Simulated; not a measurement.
Geometry (Å), basis def2-TZVP:
```xyz
10

O      0.49441     1.47716    -0.08524
C      0.19652     0.23302    -0.01539
N      1.10106    -0.70740     0.05598
C     -1.24054    -0.10289    -0.01338
H      0.83313    -1.68206     0.11138
H     -1.83239     0.79186    -0.19127
H     -1.46964    -0.85054    -0.77158
H     -1.52664    -0.52309     0.95208
H      2.09739    -0.51732     0.06288
H      1.43632     1.72767    -0.08111
```

Output of a run of the program:

```
WARN dft: RAYON_NUM_THREADS=4 ignored (pool sized by the plan → 4); use --threads N
Functional definition: B3LYP
integrals: 0.06 GiB planned
930 factors; their error is unknown
mean field: 0.64 GiB planned
mean field evaluation 1: about -5688.5434 eV, gradient 9.5e1 eV
mean field evaluation 2: about -5680.3589 eV, gradient 1.1e2 eV
mean field evaluation 4: about -5704.6698 eV, gradient 8.1e0 eV
mean field evaluation 8: about -5704.7878 eV, gradient 3.4e-1 eV
mean field evaluation 16: about -5704.7833 eV, gradient 3.3e-4 eV
mean field -5704.78334099 eV, -209.6469209405 hartree, gradient 1.4e-5 eV, S^2 0.000000; 0 other end points of the search recorded, 0 dependent functions left out
the calculation of the forces begins
reference -5704.78355683 eV, -209.6469288725 hartree; 16, 16 occupied and 144, 144 virtual orbitals, 930 factors
relax step   1: F+E_penalty+E_count = -5705.04414213 eV  Δ(F+E_penalty+E_count) = +0.000e0 eV  max|allowed force component| = 8.207e-1 eV/Å  Δτ_max = 0.0000 Å  (30 SCF iters, accepted)
these checks for a lower state are left out or cut short: starts, cluster_reference, orbital_swaps, neighbouring_geometries, increment
integrals: 0.06 GiB planned
930 factors; their error is unknown
mean field: 0.64 GiB planned
mean field -5704.79171593 eV, -209.6472287136 hartree, gradient 1.1e-5 eV, S^2 0.000000; 0 other end points of the search recorded, 0 dependent functions left out
the calculation of the forces begins
reference -5704.79193187 eV, -209.6472366495 hartree; 16, 16 occupied and 144, 144 virtual orbitals, 930 factors
relax step   2: F+E_penalty+E_count = -5705.05237769 eV  Δ(F+E_penalty+E_count) = -8.236e-3 eV  max|allowed force component| = 4.050e-1 eV/Å  Δτ_max = 0.0107 Å  (32 SCF iters, accepted)
these checks for a lower state are left out or cut short: starts, cluster_reference, orbital_swaps, neighbouring_geometries, increment
integrals: 0.06 GiB planned
930 factors; their error is unknown
mean field: 0.64 GiB planned
mean field evaluation 32: about -5704.7952 eV, gradient 1.1e-5 eV
mean field -5704.79519744 eV, -209.6473566569 hartree, gradient 1.1e-5 eV, S^2 0.000000; 0 other end points of the search recorded, 0 dependent functions left out
the calculation of the forces begins
reference -5704.79541344 eV, -209.6473645947 hartree; 16, 16 occupied and 144, 144 virtual orbitals, 930 factors
relax step   3: F+E_penalty+E_count = -5705.05581316 eV  Δ(F+E_penalty+E_count) = -3.435e-3 eV  max|allowed force component| = 4.460e-2 eV/Å  Δτ_max = 0.0154 Å  (31 SCF iters, accepted)
these checks for a lower state are left out or cut short: starts, cluster_reference, orbital_swaps, neighbouring_geometries, increment
integrals: 0.06 GiB planned
930 factors; their error is unknown
mean field: 0.64 GiB planned
mean field -5704.79755446 eV, -209.6474432756 hartree, gradient 1.3e-5 eV, S^2 0.000000; 0 other end points of the search recorded, 0 dependent functions left out
the calculation of the forces begins
reference -5704.79776922 eV, -209.6474511679 hartree; 16, 16 occupied and 144, 144 virtual orbitals, 930 factors
relax step   4: F+E_penalty+E_count = -5705.05837403 eV  Δ(F+E_penalty+E_count) = -2.561e-3 eV  max|allowed force component| = 3.016e-1 eV/Å  Δτ_max = 0.1276 Å  (30 SCF iters, accepted)
these checks for a lower state are left out or cut short: starts, cluster_reference, orbital_swaps, neighbouring_geometries, increment
integrals: 0.06 GiB planned
930 factors; their error is unknown
mean field: 0.64 GiB planned
mean field -5704.77379287 eV, -209.6465700534 hartree, gradient 1.7e-5 eV, S^2 0.000000; 0 other end points of the search recorded, 0 dependent functions left out
the calculation of the forces begins
reference -5704.77400885 eV, -209.6465779905 hartree; 16, 16 occupied and 144, 144 virtual orbitals, 930 factors
relax step   5: F+E_penalty+E_count = -5705.03419999 eV  Δ(F+E_penalty+E_count) = +2.417e-2 eV  max|allowed force component| = 8.269e-1 eV/Å  Δτ_max = 0.1942 Å  (29 SCF iters, rejected (line search))
these checks for a lower state are left out or cut short: starts, cluster_reference, orbital_swaps, neighbouring_geometries, increment
integrals: 0.06 GiB planned
930 factors; their error is unknown
[...]
mean field -5704.80721632 eV, -209.6477983427 hartree, gradient 1.7e-5 eV, S^2 0.000000; 0 other end points of the search recorded, 0 dependent functions left out
the calculation of the forces begins
reference -5704.80743273 eV, -209.6478062953 hartree; 16, 16 occupied and 144, 144 virtual orbitals, 930 factors
relax step  10: F+E_penalty+E_count = -5705.06730678 eV  Δ(F+E_penalty+E_count) = +1.014e-2 eV  max|allowed force component| = 5.673e-1 eV/Å  Δτ_max = 0.1952 Å  (29 SCF iters, rejected (line search))
these checks for a lower state are left out or cut short: starts, cluster_reference, orbital_swaps, neighbouring_geometries, increment
integrals: 0.06 GiB planned
930 factors; their error is unknown
mean field: 0.64 GiB planned
mean field -5704.81683580 eV, -209.6481518518 hartree, gradient 1.1e-5 eV, S^2 0.000000; 0 other end points of the search recorded, 0 dependent functions left out
the calculation of the forces begins
reference -5704.81705152 eV, -209.6481597794 hartree; 16, 16 occupied and 144, 144 virtual orbitals, 930 factors
relax step  11: F+E_penalty+E_count = -5705.07677290 eV  Δ(F+E_penalty+E_count) = +6.703e-4 eV  max|allowed force component| = 1.891e-1 eV/Å  Δτ_max = 0.0976 Å  (31 SCF iters, rejected (line search))
these checks for a lower state are left out or cut short: starts, cluster_reference, orbital_swaps, neighbouring_geometries, increment
integrals: 0.06 GiB planned
930 factors; their error is unknown
mean field: 0.64 GiB planned
mean field evaluation 96: about -5704.8188 eV, gradient 1.1e-5 eV
mean field -5704.81883278 eV, -209.6482252395 hartree, gradient 1.1e-5 eV, S^2 0.000000; 0 other end points of the search recorded, 0 dependent functions left out
the calculation of the forces begins
reference -5704.81904822 eV, -209.6482331568 hartree; 16, 16 occupied and 144, 144 virtual orbitals, 930 factors
relax step  12: F+E_penalty+E_count = -5705.07920941 eV  Δ(F+E_penalty+E_count) = -1.766e-3 eV  max|allowed force component| = 3.002e-2 eV/Å  Δτ_max = 0.0469 Å  (30 SCF iters, accepted)
these checks for a lower state are left out or cut short: starts, cluster_reference, orbital_swaps, neighbouring_geometries, increment
integrals: 0.06 GiB planned
930 factors; their error is unknown
mean field: 0.64 GiB planned
mean field -5704.81988355 eV, -209.6482638545 hartree, gradient 1.3e-5 eV, S^2 0.000000; 0 other end points of the search recorded, 0 dependent functions left out
the calculation of the forces begins
reference -5704.82009943 eV, -209.6482717880 hartree; 16, 16 occupied and 144, 144 virtual orbitals, 930 factors
relax step  13: F+E_penalty+E_count = -5705.08005519 eV  Δ(F+E_penalty+E_count) = -8.458e-4 eV  max|allowed force component| = 1.700e-1 eV/Å  Δτ_max = 0.0975 Å  (30 SCF iters, accepted)
these checks for a lower state are left out or cut short: starts, cluster_reference, orbital_swaps, neighbouring_geometries, increment
integrals: 0.06 GiB planned
930 factors; their error is unknown
mean field: 0.64 GiB planned
mean field -5704.82017338 eV, -209.6482745058 hartree, gradient 1.1e-5 eV, S^2 0.000000; 0 other end points of the search recorded, 0 dependent functions left out
the calculation of the forces begins
reference -5704.82038931 eV, -209.6482824409 hartree; 16, 16 occupied and 144, 144 virtual orbitals, 930 factors
relax step  14: F+E_penalty+E_count = -5705.08039318 eV  Δ(F+E_penalty+E_count) = -3.380e-4 eV  max|allowed force component| = 2.081e-1 eV/Å  Δτ_max = 0.0248 Å  (32 SCF iters, accepted)
these checks for a lower state are left out or cut short: starts, cluster_reference, orbital_swaps, neighbouring_geometries, increment
integrals: 0.06 GiB planned
930 factors; their error is unknown
mean field: 0.64 GiB planned
mean field -5704.82246268 eV, -209.6483586360 hartree, gradient 1.1e-5 eV, S^2 0.000000; 0 other end points of the search recorded, 0 dependent functions left out
the calculation of the forces begins
reference -5704.82267872 eV, -209.6483665753 hartree; 16, 16 occupied and 144, 144 virtual orbitals, 930 factors
relax step  15: F+E_penalty+E_count = -5705.08280094 eV  Δ(F+E_penalty+E_count) = -2.408e-3 eV  max|allowed force component| = 1.105e-2 eV/Å  Δτ_max = 0.0322 Å  (31 SCF iters, accepted)
these checks for a lower state are left out or cut short: starts, cluster_reference, orbital_swaps, neighbouring_geometries, increment
integrals: 0.06 GiB planned
930 factors; their error is unknown
mean field: 0.64 GiB planned
mean field -5704.82266271 eV, -209.6483659870 hartree, gradient 1.1e-5 eV, S^2 0.000000; 0 other end points of the search recorded, 0 dependent functions left out
the calculation of the forces begins
reference -5704.82287887 eV, -209.6483739306 hartree; 16, 16 occupied and 144, 144 virtual orbitals, 930 factors
relax step  16: F+E_penalty+E_count = -5705.08301259 eV  Δ(F+E_penalty+E_count) = -2.117e-4 eV  max|allowed force component| = 1.856e-2 eV/Å  Δτ_max = 0.0209 Å  (31 SCF iters, accepted)
these checks for a lower state are left out or cut short: starts, cluster_reference, orbital_swaps, neighbouring_geometries, increment
integrals: 0.06 GiB planned
930 factors; their error is unknown
mean field: 0.64 GiB planned
mean field evaluation 128: about -5704.8228 eV, gradient 2.3e-4 eV
mean field -5704.82280629 eV, -209.6483712634 hartree, gradient 1.1e-5 eV, S^2 0.000000; 0 other end points of the search recorded, 0 dependent functions left out
the calculation of the forces begins
reference -5704.82302263 eV, -209.6483792139 hartree; 16, 16 occupied and 144, 144 virtual orbitals, 930 factors
relax step  17: F+E_penalty+E_count = -5705.08315108 eV  Δ(F+E_penalty+E_count) = -1.385e-4 eV  max|allowed force component| = 3.580e-2 eV/Å  Δτ_max = 0.0377 Å  (30 SCF iters, accepted)
these checks for a lower state are left out or cut short: starts, cluster_reference, orbital_swaps, neighbouring_geometries, increment
integrals: 0.06 GiB planned
930 factors; their error is unknown
mean field: 0.64 GiB planned
mean field -5704.82284441 eV, -209.6483726642 hartree, gradient 1.1e-5 eV, S^2 0.000000; 0 other end points of the search recorded, 0 dependent functions left out
the calculation of the forces begins
reference -5704.82306074 eV, -209.6483806143 hartree; 16, 16 occupied and 144, 144 virtual orbitals, 930 factors
relax step  18: F+E_penalty+E_count = -5705.08319327 eV  Δ(F+E_penalty+E_count) = -4.219e-5 eV  max|allowed force component| = 1.829e-2 eV/Å  Δτ_max = 0.0015 Å  (33 SCF iters, accepted)
these checks for a lower state are left out or cut short: starts, cluster_reference, orbital_swaps, neighbouring_geometries, increment
integrals: 0.06 GiB planned
930 factors; their error is unknown
mean field: 0.64 GiB planned
mean field -5704.82287761 eV, -209.6483738844 hartree, gradient 1.1e-5 eV, S^2 0.000000; 0 other end points of the search recorded, 0 dependent functions left out
the calculation of the forces begins
reference -5704.82309396 eV, -209.6483818351 hartree; 16, 16 occupied and 144, 144 virtual orbitals, 930 factors
relax step  19: F+E_penalty+E_count = -5705.08321554 eV  Δ(F+E_penalty+E_count) = -2.227e-5 eV  max|allowed force component| = 2.289e-3 eV/Å  Δτ_max = 0.0036 Å  (33 SCF iters, accepted)
these checks for a lower state are left out or cut short: starts, cluster_reference, orbital_swaps, neighbouring_geometries, increment
integrals: 0.06 GiB planned
930 factors; their error is unknown
mean field: 0.64 GiB planned
mean field -5704.82287876 eV, -209.6483739267 hartree, gradient 1.1e-5 eV, S^2 0.000000; 0 other end points of the search recorded, 0 dependent functions left out
the calculation of the forces begins
reference -5704.82309512 eV, -209.6483818777 hartree; 16, 16 occupied and 144, 144 virtual orbitals, 930 factors
relax step  20: F+E_penalty+E_count = -5705.08321781 eV  Δ(F+E_penalty+E_count) = -2.266e-6 eV  max|allowed force component| = 2.598e-3 eV/Å  Δτ_max = 0.0023 Å  (32 SCF iters, accepted)
these checks for a lower state are left out or cut short: starts, cluster_reference, orbital_swaps, neighbouring_geometries, increment
integrals: 0.06 GiB planned
930 factors; their error is unknown
mean field: 0.64 GiB planned
mean field -5704.82288301 eV, -209.6483740828 hartree, gradient 1.1e-5 eV, S^2 0.000000; 0 other end points of the search recorded, 0 dependent functions left out
the calculation of the forces begins
reference -5704.82309938 eV, -209.6483820342 hartree; 16, 16 occupied and 144, 144 virtual orbitals, 930 factors
relax step  21: F+E_penalty+E_count = -5705.08321990 eV  Δ(F+E_penalty+E_count) = -2.087e-6 eV  max|allowed force component| = 1.646e-3 eV/Å  Δτ_max = 0.0049 Å  (32 SCF iters, accepted)
integrals: 0.06 GiB planned
930 factors; their error is unknown
mean field: 0.64 GiB planned
mean field evaluation 160: about -5704.8309 eV, gradient 4.7e-1 eV
mean field -5704.82288301 eV, -209.6483740828 hartree, gradient 1.1e-5 eV, S^2 0.000000; 1 other end points of the search recorded, 0 dependent functions left out
the calculation of the forces begins
reference -5704.82309938 eV, -209.6483820342 hartree; 16, 16 occupied and 144, 144 virtual orbitals, 930 factors
Total energy: -5705.08343626 eV, -209.6579492383 hartree
Atom 0 at     0.480105     1.452995     0.258558 Å, force    -0.001521     0.000963    -0.000395 eV/Å
Atom 1 at     0.194970     0.206785     0.038351 Å, force     0.001005    -0.000636    -0.001158 eV/Å
Atom 2 at     1.115625    -0.698002    -0.151013 Å, force    -0.000332     0.000742     0.000010 eV/Å
Atom 3 at    -1.246539    -0.120215     0.016010 Å, force    -0.000000    -0.000035     0.001646 eV/Å
Atom 4 at     0.854055    -1.659878    -0.319578 Å, force    -0.000221     0.000145    -0.000578 eV/Å
Atom 5 at    -1.730075     0.482410    -0.756063 Å, force     0.000575    -0.000287     0.000153 eV/Å
Atom 6 at    -1.424971    -1.175556    -0.170650 Å, force    -0.000254     0.000196    -0.000062 eV/Å
Atom 7 at    -1.685843     0.169114     0.973254 Å, force     0.000012    -0.000223    -0.000537 eV/Å
Atom 8 at     2.106978    -0.491646    -0.139749 Å, force    -0.000009    -0.000383     0.000733 eV/Å
Atom 9 at     1.425304     1.680390     0.275232 Å, force     0.000747    -0.000482     0.000188 eV/Å
Dipole moment:     0.516135    -0.352296    -0.078039 e Å
```

Write an input that produces this run.

This is not unique; one that fits is 
Input:
```yaml
crystal:
  periodic: [false, false, false]
  atoms:
    - {symbol: O, position_ang: [0.49441101, 1.47715765, -0.08524321]}
    - {symbol: C, position_ang: [0.19651557, 0.23301704, -0.01538815]}
    - {symbol: N, position_ang: [1.10105819, -0.70740350, 0.05598049]}
    - {symbol: C, position_ang: [-1.24054124, -0.10289126, -0.01337758]}
    - {symbol: H, position_ang: [0.83312682, -1.68205633, 0.11137750]}
    - {symbol: H, position_ang: [-1.83239293, 0.79185589, -0.19127315]}
    - {symbol: H, position_ang: [-1.46963535, -0.85054014, -0.77157938]}
    - {symbol: H, position_ang: [-1.52664125, -0.52309033, 0.95208077]}
    - {symbol: H, position_ang: [2.09739119, -0.51732215, 0.06288244]}
    - {symbol: H, position_ang: [1.43631735, 1.72766999, -0.08110658]}
basis:
  gaussian:
    orbitals: def2-TZVP
hamiltonian:
  xc: b3lyp
  dispersion: d3bj
total_charge: 1
relax: {f_tol: 0.002, max_steps: 150}
```
